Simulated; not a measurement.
Input:

Input:
```yaml
crystal:
  periodic: [false, false, false]
  atoms:
    - {symbol: C, position_ang: [-0.08701136, -1.63727742, 0.02176407]}
    - {symbol: C, position_ang: [0.65262971, -0.51621581, 0.00122514]}
    - {symbol: C, position_ang: [0.01484235, 0.73074242, -0.00951478]}
    - {symbol: H, position_ang: [-1.18730815, -1.67235484, 0.03133492]}
    - {symbol: H, position_ang: [0.38144000, -2.62489794, 0.03057446]}
    - {symbol: N, position_ang: [-0.38241372, 1.83339395, -0.02039371]}
basis:
  gaussian:
    orbitals: def2-TZVPD
hamiltonian:
  xc: {name: r2SCAN}
total_charge: -1
output: {forces: true}
```

Task: What final total energy does it print?

Result: -170.18893 Eh (r2SCAN/def2-TZVPD). The basis has 166 functions.

It need not be the lowest isomer of its formula. Whether it binds its extra electron was not tested at this geometry.
